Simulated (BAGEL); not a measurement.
# One shape, several levels: triplet CH8AlN

Aim: a comparison of 4 runs (UHF/STO-3G, ROHF/6-31G*, ROHF/def2-SVP, UHF/def2-SVP) of triplet CH8AlN. 

The calculation is run with BAGEL 1.2.2.

20 further runs of the same task are left out: 20 set aside as unsound or not needed.

## Step 1: Starting point

CH8AlN: 11 atoms, total charge 0, spin state triplet. As SMILES of the parent species, `[CH3][AlH2-][NH3+]`. The shape comes from GFN2-xTB, which is rough for such elements, and wasn't checked as a minimum. That shape belongs to the parent species and isn't relaxed for this state.

Bond lengths: C1–Al2 2.000 Å, Al2–N3 2.076 Å, C1–H4 1.097 Å, C1–H5 1.097 Å, C1–H6 1.097 Å, Al2–H7 1.567 Å, Al2–H8 1.567 Å, N3–H9 1.016 Å, N3–H10 1.016 Å, N3–H11 1.016 Å. Some angles: C1–Al2–N3 101.6°, C1–Al2–H7 120.1°, C1–Al2–H8 120.1°, N3–Al2–H7 95.5°, N3–Al2–H8 95.3°, Al2–C1–H4 111.1°, Al2–C1–H5 114.3°, Al2–C1–H6 114.2°, Al2–N3–H9 112.3°, Al2–N3–H10 107.5°.

## Step 2: The energy at UHF/STO-3G (density fitting with qzvpp-jkfit) (run 1)

Input file hf.json:

```json
{ "bagel": [

{
  "title": "molecule",
  "basis": "sto-3g",
  "df_basis": "qzvpp-jkfit",
  "angstrom": true,
  "geometry": [
    { "atom": "C", "xyz": [   -1.346560,    0.964680,   -0.162450 ] },
    { "atom": "Al", "xyz": [   -0.405950,   -0.797600,   -0.264060 ] },
    { "atom": "N", "xyz": [    1.513040,   -0.283260,    0.338020 ] },
    { "atom": "H", "xyz": [   -2.397830,    0.868970,   -0.459310 ] },
    { "atom": "H", "xyz": [   -0.931250,    1.737890,   -0.821330 ] },
    { "atom": "H", "xyz": [   -1.370800,    1.405400,    0.842360 ] },
    { "atom": "H", "xyz": [    0.024950,   -1.380580,   -1.653690 ] },
    { "atom": "H", "xyz": [   -0.626530,   -1.871150,    0.856530 ] },
    { "atom": "H", "xyz": [    1.944050,    0.394950,   -0.284290 ] },
    { "atom": "H", "xyz": [    2.074570,   -1.130030,    0.325050 ] },
    { "atom": "H", "xyz": [    1.522310,    0.090720,    1.283160 ] }
  ]
},
{
  "title": "uhf",
  "nopen": 2
},
{
  "title": "print",
  "file": "orbitals.molden",
  "orbitals": true
}

]}
```

Command:

```sh
$ BAGEL_NUM_THREADS=1 BAGEL hf.json > hf.out
```

Standard output:

```text
* using 1 threads per process

  ===============================================================
  ===============================================================

  *** Geometry ***

  { "atom" : "C", "xyz" : [     -2.544630,      1.822981,     -0.306986 ] },
  { "atom" : "Al", "xyz" : [     -0.767134,     -1.507246,     -0.499001 ] },
  { "atom" : "N", "xyz" : [      2.859231,     -0.535284,      0.638765 ] },
  { "atom" : "H", "xyz" : [     -4.531242,      1.642115,     -0.867970 ] },
  { "atom" : "H", "xyz" : [     -1.759807,      3.284136,     -1.552089 ] },
  { "atom" : "H", "xyz" : [     -2.590437,      2.655821,      1.591830 ] },
  { "atom" : "H", "xyz" : [      0.047149,     -2.608918,     -3.125021 ] },
  { "atom" : "H", "xyz" : [     -1.183970,     -3.535961,      1.618607 ] },
  { "atom" : "H", "xyz" : [      3.673722,      0.746347,     -0.537230 ] },
  { "atom" : "H", "xyz" : [      3.920369,     -2.135447,      0.614255 ] },
  { "atom" : "H", "xyz" : [      2.876749,      0.171436,      2.424821 ] },

  Number of auxiliary basis functions:      424

  Since a DF basis is specified, we compute 2- and 3-index integrals:
    o Being stored without compression. Storage requirement is 0.002 GB

  Number of basis functions:       27
  Number of electrons      :       34

    * METHOD: MOLECULE                             0.13

  *** Open-shell HF ***

  === Nuclear Repulsion ===
   110.7446774942

      * DIIS with orbital gradients will be used.

  === UHF iteration (sto-3g) ===
      0       -334.34764102          0.01922506           0.02
      1       -334.40274037          0.00800045           0.02
      2       -334.41479491          0.00386636           0.02
      3       -334.42084564          0.00220720           0.02
      4       -334.42354406          0.00099810           0.02
      5       -334.42439618          0.00023751           0.02
      6       -334.42449036          0.00005988           0.02
      7       -334.42450259          0.00002667           0.02
      8       -334.42450482          0.00000843           0.02
      9       -334.42450494          0.00000346           0.02
     10       -334.42450497          0.00000249           0.02
     11       -334.42450499          0.00000163           0.02
     12       -334.42450500          0.00000112           0.02
     13       -334.42450500          0.00000060           0.02
     14       -334.42450500          0.00000029           0.02
     15       -334.42450500          0.00000013           0.02
     16       -334.42450500          0.00000008           0.02
     17       -334.42450500          0.00000005           0.02
     18       -334.42450500          0.00000003           0.02
     19       -334.42450500          0.00000001           0.02
    * SCF iteration converged.

    * S^2 (UHF) is 2.0144

    * Permanent dipole moment:
           (   -1.573706,    -1.720825,    -0.752302) a.u.

    * METHOD: UHF                                  0.51

    * METHOD: PRINT                                0.00

  ===============================================================
```

It took 0.77 s on 1 thread of Arm Neoverse V1, shared host.

## Step 3: The energy at ROHF/6-31G(d) (density fitting with qzvpp-jkfit, spherical functions) (run 2)

Input file input.json:

```json
{ "bagel": [

{
  "title": "molecule",
  "basis": "6-31gs.json",
  "df_basis": "qzvpp-jkfit",
  "angstrom": true,
  "geometry": [
    { "atom": "C", "xyz": [      -1.346560,       0.964680,      -0.162450 ] },
    { "atom": "Al", "xyz": [      -0.405950,      -0.797600,      -0.264060 ] },
    { "atom": "N", "xyz": [       1.513040,      -0.283260,       0.338020 ] },
    { "atom": "H", "xyz": [      -2.397830,       0.868970,      -0.459310 ] },
    { "atom": "H", "xyz": [      -0.931250,       1.737890,      -0.821330 ] },
    { "atom": "H", "xyz": [      -1.370800,       1.405400,       0.842360 ] },
    { "atom": "H", "xyz": [       0.024950,      -1.380580,      -1.653690 ] },
    { "atom": "H", "xyz": [      -0.626530,      -1.871150,       0.856530 ] },
    { "atom": "H", "xyz": [       1.944050,       0.394950,      -0.284290 ] },
    { "atom": "H", "xyz": [       2.074570,      -1.130030,       0.325050 ] },
    { "atom": "H", "xyz": [       1.522310,       0.090720,       1.283160 ] }
  ]
},

{ "title": "rohf", "nopen": 2 },

{ "title": "print", "file": "orbitals.molden", "orbitals": true }

]}
```

The basis set 6-31G* is read from a file made from the Basis Set Exchange's data (not shown).

Command:

```sh
$ BAGEL_NUM_THREADS=1 BAGEL input.json > input.out
```

Standard output:

```text
* using 1 threads per process

  ===============================================================
  ===============================================================

  *** Geometry ***

  { "atom" : "C", "xyz" : [     -2.544630,      1.822981,     -0.306986 ] },
  { "atom" : "Al", "xyz" : [     -0.767134,     -1.507246,     -0.499001 ] },
  { "atom" : "N", "xyz" : [      2.859231,     -0.535284,      0.638765 ] },
  { "atom" : "H", "xyz" : [     -4.531242,      1.642115,     -0.867970 ] },
  { "atom" : "H", "xyz" : [     -1.759807,      3.284136,     -1.552089 ] },
  { "atom" : "H", "xyz" : [     -2.590437,      2.655821,      1.591830 ] },
  { "atom" : "H", "xyz" : [      0.047149,     -2.608918,     -3.125021 ] },
  { "atom" : "H", "xyz" : [     -1.183970,     -3.535961,      1.618607 ] },
  { "atom" : "H", "xyz" : [      3.673722,      0.746347,     -0.537230 ] },
  { "atom" : "H", "xyz" : [      3.920369,     -2.135447,      0.614255 ] },
  { "atom" : "H", "xyz" : [      2.876749,      0.171436,      2.424821 ] },

  Number of auxiliary basis functions:      424

  Since a DF basis is specified, we compute 2- and 3-index integrals:
    o Being stored without compression. Storage requirement is 0.013 GB

  Number of basis functions:       62
  Number of electrons      :       34

    * METHOD: MOLECULE                             0.17

  *** Open-shell HF ***

  === Nuclear Repulsion ===
   110.7446774942

      * DIIS with orbital gradients will be used.

  === ROHF iteration (6-31gs.json) ===
      0       -338.39260163          0.04836808           0.06
      1       -338.55421548          0.02706737           0.06
      2       -338.59642209          0.01468094           0.06
      3       -338.61486185          0.00202640           0.06
      4       -338.61778741          0.00116081           0.06
      5       -338.61913568          0.00087857           0.06
      6       -338.62096766          0.00025743           0.06
      7       -338.62098516          0.00019948           0.06
      8       -338.62105085          0.00007654           0.06
      9       -338.62105506          0.00002829           0.06
     10       -338.62105815          0.00002188           0.06
     11       -338.62105900          0.00002350           0.06
     12       -338.62105923          0.00002026           0.06
     13       -338.62105870          0.00001451           0.06
     14       -338.62105821          0.00000594           0.06
     15       -338.62105875          0.00000160           0.06
     16       -338.62105871          0.00000080           0.06
     17       -338.62105869          0.00000044           0.06
     18       -338.62105868          0.00000024           0.06
     19       -338.62105869          0.00000011           0.06
     20       -338.62105870          0.00000007           0.06
     21       -338.62105870          0.00000004           0.06
     22       -338.62105870          0.00000002           0.06
     23       -338.62105870          0.00000002           0.06
     24       -338.62105870          0.00000002           0.06
     25       -338.62105870          0.00000002           0.06
     26       -338.62105870          0.00000001           0.06
     27       -338.62105870          0.00000001           0.06
     28       -338.62105870          0.00000001           0.06
     29       -338.62105870          0.00000001           0.06
    * SCF iteration converged.

    * S^2 (ROHF) is 2.0000

    * Permanent dipole moment:
           (   -2.614075,    -0.277791,    -0.741278) a.u.

    * METHOD: ROHF                                 1.85

    * METHOD: PRINT                                0.01

  ===============================================================
```

It took 2.1 s on 1 thread of Arm Neoverse V1, shared host.

Run 3 isn't shown in full; the table further down has it.

## Step 4: A single-point energy at UHF/def2-SVP (density fitting with qzvpp-jkfit) (run 4)

hf.json: that of step 2 with these lines changed.

```diff
@@ -4,5 +4,5 @@
   "title": "molecule",
-  "basis": "sto-3g",
+  "basis": "svp",
   "df_basis": "qzvpp-jkfit",
-  "angstrom": true,
+  "angstrom": "true",
   "geometry": [
@@ -21,11 +21,4 @@
 },
-{
-  "title": "uhf",
-  "nopen": 2
-},
-{
-  "title": "print",
-  "file": "orbitals.molden",
-  "orbitals": true
-}
+{ "title": "uhf", "nopen": 2 },
+{ "title": "print", "file": "orbitals.molden", "orbitals": "true" }
```

Command:

```sh
$ BAGEL_NUM_THREADS=1 BAGEL hf.json > hf.out
```

Standard output:

```text
* using 1 threads per process

  ===============================================================
  ===============================================================

  *** Geometry ***

  { "atom" : "C", "xyz" : [     -2.544630,      1.822981,     -0.306986 ] },
  { "atom" : "Al", "xyz" : [     -0.767134,     -1.507246,     -0.499001 ] },
  { "atom" : "N", "xyz" : [      2.859231,     -0.535284,      0.638765 ] },
  { "atom" : "H", "xyz" : [     -4.531242,      1.642115,     -0.867970 ] },
  { "atom" : "H", "xyz" : [     -1.759807,      3.284136,     -1.552089 ] },
  { "atom" : "H", "xyz" : [     -2.590437,      2.655821,      1.591830 ] },
  { "atom" : "H", "xyz" : [      0.047149,     -2.608918,     -3.125021 ] },
  { "atom" : "H", "xyz" : [     -1.183970,     -3.535961,      1.618607 ] },
  { "atom" : "H", "xyz" : [      3.673722,      0.746347,     -0.537230 ] },
  { "atom" : "H", "xyz" : [      3.920369,     -2.135447,      0.614255 ] },
  { "atom" : "H", "xyz" : [      2.876749,      0.171436,      2.424821 ] },

  Number of auxiliary basis functions:      424

  Since a DF basis is specified, we compute 2- and 3-index integrals:
    o Being stored without compression. Storage requirement is 0.025 GB

  Number of basis functions:       86
  Number of electrons      :       34

    * METHOD: MOLECULE                             0.19

  *** Open-shell HF ***

  === Nuclear Repulsion ===
   110.7446774942

      * DIIS with orbital gradients will be used.

  === UHF iteration (svp) ===
      0       -338.25128763          0.03828589           0.08
      1       -338.43300474          0.02282724           0.08
      2       -338.47921047          0.01177659           0.09
      3       -338.49775411          0.00169932           0.09
      4       -338.50107152          0.00106293           0.08
      5       -338.50270401          0.00094035           0.08
      6       -338.50560520          0.00074372           0.08
      7       -338.50859171          0.00032828           0.08
      8       -338.50830394          0.00070982           0.09
      9       -338.50912961          0.00008416           0.09
     10       -338.50916185          0.00004682           0.08
     11       -338.50917170          0.00005614           0.09
     12       -338.50917621          0.00001826           0.08
     13       -338.50917720          0.00001314           0.08
     14       -338.50917771          0.00000870           0.09
     15       -338.50917790          0.00000838           0.09
     16       -338.50917797          0.00000857           0.08
     17       -338.50917786          0.00000799           0.09
     18       -338.50917760          0.00000607           0.09
     19       -338.50917746          0.00000384           0.08
     20       -338.50917748          0.00000306           0.08
     21       -338.50917751          0.00000245           0.08
     22       -338.50917755          0.00000151           0.08
     23       -338.50917755          0.00000108           0.08
     24       -338.50917755          0.00000084           0.08
     25       -338.50917755          0.00000074           0.08
     26       -338.50917755          0.00000076           0.08
     27       -338.50917755          0.00000076           0.08
     28       -338.50917755          0.00000069           0.09
     29       -338.50917755          0.00000065           0.09
     30       -338.50917755          0.00000058           0.09
     31       -338.50917755          0.00000039           0.09
     32       -338.50917755          0.00000016           0.09
     33       -338.50917755          0.00000008           0.09
     34       -338.50917755          0.00000004           0.09
     35       -338.50917755          0.00000003           0.09
     36       -338.50917755          0.00000002           0.09
     37       -338.50917755          0.00000001           0.09
     38       -338.50917755          0.00000001           0.09
    * SCF iteration converged.

    * S^2 (UHF) is 2.0468

    * Permanent dipole moment:
           (   -2.717697,    -0.342926,    -0.783048) a.u.

    * METHOD: UHF                                  3.46

    * METHOD: PRINT                                0.02

  ===============================================================
```

It took 3.9 s on 1 thread of Arm Neoverse V1, shared host; peak memory 0.1 GiB.

## Step 5: The series

```
run                                                                level  energy (Eh)  dipole moment (D)   ⟨S²⟩  wall time
  1                        UHF/STO-3G (density fitting with qzvpp-jkfit)  -334.424505               6.23  2.014     0.77 s
  2  ROHF/6-31G* (density fitting with qzvpp-jkfit, spherical functions)  -338.621059               6.94  2.000      2.1 s
  3                     ROHF/def2-SVP (density fitting with qzvpp-jkfit)  -338.499285               7.14  2.000      3.3 s
  4                      UHF/def2-SVP (density fitting with qzvpp-jkfit)  -338.509178               7.24  2.047      3.9 s
```

## Step 6: Results

```
            quantity          value
 run 4: total energy  -338.50918 Eh
run 4: dipole moment         7.24 D
         run 4: ⟨S²⟩          2.047
```

The dipole moment (its size) runs from 6.23 D (UHF/STO-3G) to 7.24 D (UHF/def2-SVP). In run 1 the basis is minimal, so the values are rough. All runs together took 10 s, the longest 3.9 s.
